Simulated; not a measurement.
Born–Oppenheimer molecular dynamics of BFH3N (6 atoms, charge 0, multiplicity 1). It starts from a relaxed structure.

These are results of an electronic-structure code, RKS r2SCANh-D4/def2-SVP, not measurements.

```json
{"ensemble": "NVE (Milne-controlled integrator)", "time step": "0.25 fs", "steps asked": "150", "starting velocities drawn for": "300 K", "seed": "507564"}
```

First frame:

```xyz
6
Properties=species:S:1:pos:R:3
B 0.070 -0.021 -0.036
H -0.046 -0.606 1.012
N 1.273 -0.005 -0.737
H 2.102 -0.477 -0.408
H 1.387 0.480 -1.617
F -0.985 0.629 -0.539
```

(1) What does the run give?

(2) What happens to the structure?

(3) How do temperature and energy run in time?

Answers

(1) All steps were run.

```
steps done                                               : 150
time covered                                             : 37.5 fs
mean temperature over the second half                    : 180 K
spread of the potential energy over the second half      : 5.4 meV per atom
mean potential energy of the second half above the start : 10.3 meV per atom
```

The conserved energy stayed within 0.00034 meV per atom of its start (net change 0.00017 meV per atom), so the integration is sound. A run of 0.037 ps of so small a system gives no equilibrium averages.

(2) The same pairs are bonded in the first frame and the last. Pairs count as bonded within 1.25 times the sum of covalent radii (0.12 Å more for H–H). This is one draw of velocities; another would differ in detail.

(3) 
```json
{"time (fs)": "0", "T (K)": "300", "potential energy less start (eV)": "0.000", "conserved less start (meV/atom)": "0.00"}
{"time (fs)": "1.25", "T (K)": "283", "potential energy less start (eV)": "0.009", "conserved less start (meV/atom)": "0.00"}
{"time (fs)": "2.5", "T (K)": "250", "potential energy less start (eV)": "0.026", "conserved less start (meV/atom)": "0.00"}
{"time (fs)": "3.75", "T (K)": "229", "potential energy less start (eV)": "0.037", "conserved less start (meV/atom)": "0.00"}
{"time (fs)": "5", "T (K)": "210", "potential energy less start (eV)": "0.047", "conserved less start (meV/atom)": "0.00"}
{"time (fs)": "6.25", "T (K)": "175", "potential energy less start (eV)": "0.065", "conserved less start (meV/atom)": "0.00"}
{"time (fs)": "7.5", "T (K)": "140", "potential energy less start (eV)": "0.083", "conserved less start (meV/atom)": "0.00"}
{"time (fs)": "8.75", "T (K)": "116", "potential energy less start (eV)": "0.095", "conserved less start (meV/atom)": "0.00"}
{"time (fs)": "10", "T (K)": "93", "potential energy less start (eV)": "0.107", "conserved less start (meV/atom)": "0.00"}
{"time (fs)": "11.25", "T (K)": "73", "potential energy less start (eV)": "0.117", "conserved less start (meV/atom)": "0.00"}
{"time (fs)": "12.5", "T (K)": "70", "potential energy less start (eV)": "0.119", "conserved less start (meV/atom)": "0.00"}
{"time (fs)": "13.75", "T (K)": "68", "potential energy less start (eV)": "0.120", "conserved less start (meV/atom)": "0.00"}
{"time (fs)": "15", "T (K)": "57", "potential energy less start (eV)": "0.126", "conserved less start (meV/atom)": "0.00"}
{"time (fs)": "16.25", "T (K)": "56", "potential energy less start (eV)": "0.126", "conserved less start (meV/atom)": "0.00"}
{"time (fs)": "17.5", "T (K)": "74", "potential energy less start (eV)": "0.117", "conserved less start (meV/atom)": "0.00"}
{"time (fs)": "18.75", "T (K)": "83", "potential energy less start (eV)": "0.112", "conserved less start (meV/atom)": "0.00"}
{"time (fs)": "20", "T (K)": "78", "potential energy less start (eV)": "0.115", "conserved less start (meV/atom)": "0.00"}
{"time (fs)": "21.25", "T (K)": "84", "potential energy less start (eV)": "0.111", "conserved less start (meV/atom)": "0.00"}
{"time (fs)": "22.5", "T (K)": "105", "potential energy less start (eV)": "0.101", "conserved less start (meV/atom)": "0.00"}
{"time (fs)": "23.75", "T (K)": "124", "potential energy less start (eV)": "0.091", "conserved less start (meV/atom)": "0.00"}
{"time (fs)": "25", "T (K)": "145", "potential energy less start (eV)": "0.080", "conserved less start (meV/atom)": "0.00"}
{"time (fs)": "26.25", "T (K)": "175", "potential energy less start (eV)": "0.065", "conserved less start (meV/atom)": "0.00"}
{"time (fs)": "27.5", "T (K)": "196", "potential energy less start (eV)": "0.054", "conserved less start (meV/atom)": "0.00"}
{"time (fs)": "28.75", "T (K)": "207", "potential energy less start (eV)": "0.048", "conserved less start (meV/atom)": "0.00"}
{"time (fs)": "30", "T (K)": "229", "potential energy less start (eV)": "0.037", "conserved less start (meV/atom)": "0.00"}
{"time (fs)": "31.25", "T (K)": "252", "potential energy less start (eV)": "0.025", "conserved less start (meV/atom)": "0.00"}
{"time (fs)": "32.5", "T (K)": "252", "potential energy less start (eV)": "0.025", "conserved less start (meV/atom)": "0.00"}
{"time (fs)": "33.75", "T (K)": "239", "potential energy less start (eV)": "0.032", "conserved less start (meV/atom)": "0.00"}
{"time (fs)": "35", "T (K)": "236", "potential energy less start (eV)": "0.033", "conserved less start (meV/atom)": "0.00"}
{"time (fs)": "36.25", "T (K)": "236", "potential energy less start (eV)": "0.033", "conserved less start (meV/atom)": "0.00"}
{"time (fs)": "37.5", "T (K)": "222", "potential energy less start (eV)": "0.040", "conserved less start (meV/atom)": "0.00"}
```

The run took 4.9 min on 1 thread of Arm Neoverse V1 (shared host), peak memory 0.11 GiB.
